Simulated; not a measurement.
Relaxation of CH6F2N (10 atoms, charge 1, multiplicity 1), to a largest force component of 0.02 eV/Å in at most 40 steps.

These are results of RKS revPBE-D4/STO-3G, not measurements.

```xyz
10
Properties=species:S:1:pos:R:3
N 0.026 0.029 -1.714
H 0.567 -0.499 -1.008
H 0.583 0.823 -2.049
H -0.834 0.381 -1.268
H -0.211 -0.585 -2.501
F -0.833 0.671 0.968
C -0.025 -0.027 1.805
F 0.743 -0.773 0.969
H 0.613 0.666 2.360
H -0.628 -0.686 2.438
```

Where does it end, and by what steps?

The run converged. The force dipped under the threshold on the way, but the program's further checks kept it going. Limits of this set-up: minimal basis, the dipole of an ion depends on the origin. After 16 steps the energy has fallen by 1.739 eV; H2 moved furthest, 0.59 Å.

| step | energy less start (eV) | largest force component (eV/Å) | accepted |
| --- | --- | --- | --- |
| 0 | 0.0000 | 2.825 | yes |
| 1 | -1.0733 | 2.244 | yes |
| 2 | -1.5225 | 1.231 | yes |
| 3 | -1.6376 | 0.735 | yes |
| 4 | -1.6679 | 0.271 | yes |
| 5 | -1.6783 | 0.165 | yes |
| 6 | -1.6862 | 0.156 | yes |
| 7 | -1.7103 | 0.605 | yes |
| 8 | -1.7166 | 0.624 | yes |
| 9 | -1.7333 | 0.245 | yes |
| 10 | -1.7357 | 0.171 | yes |
| 11 | -1.7384 | 0.056 | yes |
| 12 | -1.7387 | 0.021 | yes |
| 13 | -1.7350 | 0.217 | no |
| 14 | -1.7388 | 0.014 | yes |
| 15 | -1.7389 | 0.036 | yes |
| 16 | -1.7389 | 0.008 | yes |

```xyz
10
Properties=species:S:1:pos:R:3
N 0.056 0.096 -1.600
H 0.303 -0.344 -0.508
H 0.869 0.654 -1.994
H -0.793 0.736 -1.587
H -0.150 -0.686 -2.289
F -1.191 0.548 1.138
C -0.072 -0.048 1.693
F 0.586 -0.853 0.601
H 0.705 0.705 2.043
H -0.313 -0.806 2.503
```

Run time: 21 s on 1 thread of Arm Neoverse V1 (shared host), peak memory 0.11 GiB.
